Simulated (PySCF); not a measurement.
# PBE/6-31G(d) (spherical functions, max memory mb 1860) run of C2H3NOS (SMILES N#CC[SH]=O)

What is the vertical singlet–triplet gap of C2H3NOS at PBE/6-31G* (spherical functions, max memory mb 1860)? The job is set up through a Python script.

The calculation is run with PySCF 2.14.0.

### Step 1. The structure to begin with

The species is C2H3NOS (8 atoms), typed as a singlet with charge 0. As SMILES, `N#CC[SH]=O`. Geometry: relaxed at GFN2-xTB.

Bond lengths: N1–C2 1.144 Å, C2–C3 1.425 Å, C3–S4 1.896 Å, S4–O5 1.454 Å, C3–H6 1.090 Å, C3–H7 1.091 Å, S4–H8 1.422 Å. Angles: N1–C2–C3 178.0°, C2–C3–S4 110.0°, C3–S4–O5 105.1°, C2–C3–H6 111.6°, C2–C3–H7 111.3°, S4–C3–H6 106.6°, S4–C3–H7 106.9°, C3–S4–H8 90.4°, O5–S4–H8 104.7°, H6–C3–H7 110.2°.

### Step 2. A single-point energy at PBE/6-31G(d) (spherical functions, max memory mb 1860)

run.py

```python
from pyscf import gto, dft

system = gto.M(
    atom='''
N      1.762075    -3.497883     2.756789
C      1.414536    -1.628679     1.727077
C      0.903251     0.660856     0.405800
S     -2.513922     0.720250    -0.670985
O     -2.543156     2.368621    -2.870059
H      2.059934     0.831839    -1.291099
H      1.177205     2.303028     1.620327
H     -2.259905    -1.758031    -1.677831
''',
    unit='bohr',
    basis='6-31g*',
    verbose=3,
    max_memory=1860,
)

mf = dft.RKS(system, xc='pbe')
mf.grids.level = 4
mf.conv_tol = 1e-10
mf.kernel()
if not mf.converged:
    mf = mf.newton().run(mf.mo_coeff, mf.mo_occ)

e_tot = mf.e_tot
print('E(%s) = %.9f' % ('PBE', e_tot))
```

Command:

```console
$ OMP_NUM_THREADS=1 python run.py
```

Standard output:

```text
converged SCF energy = -605.657695884336
E(PBE) = -605.657695884
```

It took 24 s on 1 thread of Intel Xeon Platinum 8259CL at 2.50GHz (Skylake/Cascade Lake), shared host; peak memory 0.4 GiB.

### Step 3. The triplet at the same level

run.py

```python
from pyscf import gto, dft

molecule = gto.Mole()
molecule.atom = '''
N        0.932450      -1.851000       1.458830
C        0.748540      -0.861860       0.913930
C        0.477980       0.349710       0.214740
S       -1.330310       0.381140      -0.355070
O       -1.345780       1.253420      -1.518770
H        1.090070       0.440190      -0.683220
H        0.622950       1.218710       0.857440
H       -1.195890      -0.930310      -0.887870
'''
molecule.charge = 0
molecule.max_memory = 1860
molecule.basis = '6-31g*'
molecule.verbose = 3
molecule.spin = 2
molecule.build()

myscf = dft.UKS(molecule)
myscf.xc = 'pbe'
myscf.grids.level = 4
myscf.conv_tol = 1e-10
myscf.kernel()
if not myscf.converged:
    myscf = myscf.newton().run(myscf.mo_coeff, myscf.mo_occ)

energy = myscf.e_tot
print('Final energy', energy)
```

Command:

```console
$ OMP_NUM_THREADS=1 python run.py
```

Standard output:

```text
WARN: HOMO -0.0860395005232206 >= LUMO -0.291831522090737

WARN: HOMO -0.0434302926337256 >= LUMO -0.160132144463148

WARN: HOMO -0.0682115764050781 >= LUMO -0.230637142800453

WARN: HOMO -0.0786095591750637 >= LUMO -0.216851021332348

WARN: HOMO -0.0744708069176365 >= LUMO -0.237470552103554

WARN: HOMO -0.0705479177052153 >= LUMO -0.231697779514255

WARN: HOMO -0.0747533342125863 >= LUMO -0.234836855564354

WARN: HOMO -0.0744652441951512 >= LUMO -0.234394471605247

WARN: HOMO -0.0741001870324118 >= LUMO -0.233608971544622

WARN: HOMO -0.0742088112492172 >= LUMO -0.233642696383648

WARN: HOMO -0.0742011697365959 >= LUMO -0.233613408733119

WARN: HOMO -0.0741917044091442 >= LUMO -0.233607815600789

WARN: HOMO -0.0741884332240361 >= LUMO -0.233600196358245

WARN: HOMO -0.0741803203802927 >= LUMO -0.233594909166067

WARN: HOMO -0.0741854662932488 >= LUMO -0.233599937493386

WARN: HOMO -0.074184274499014 >= LUMO -0.233595797145378

WARN: HOMO -0.0741839861298974 >= LUMO -0.233597308641807

WARN: HOMO -0.0741831397449744 >= LUMO -0.233596312012624

WARN: HOMO -0.0741837629238375 >= LUMO -0.233596942014612

converged SCF energy = -605.492266275395  <S^2> = 2.0034205  2S+1 = 3.0022794
Final energy -605.4922662753949
```

Wall time 47 s (1 thread of Intel Xeon Platinum 8259CL at 2.50GHz (Skylake/Cascade Lake), shared host); peak memory 0.42 GiB.

### Step 4. What came out


```
                                        quantity          value
                           singlet: total energy  -605.65770 Eh
                          singlet: dipole moment         1.17 D
                            singlet: HOMO energy       -6.10 eV
                            singlet: LUMO energy       -1.57 eV
                          singlet: HOMO–LUMO gap        4.53 eV
                           triplet: total energy  -605.49227 Eh
                          triplet: dipole moment         2.35 D
     triplet: HOMO energy (highest over α and β)       -2.02 eV
                                   triplet: ⟨S²⟩          2.003
vertical energy of the triplet above the singlet       4.502 eV
```

**Reading.** At this shape the triplet lies 4.50 eV (434 kJ/mol) above the singlet.
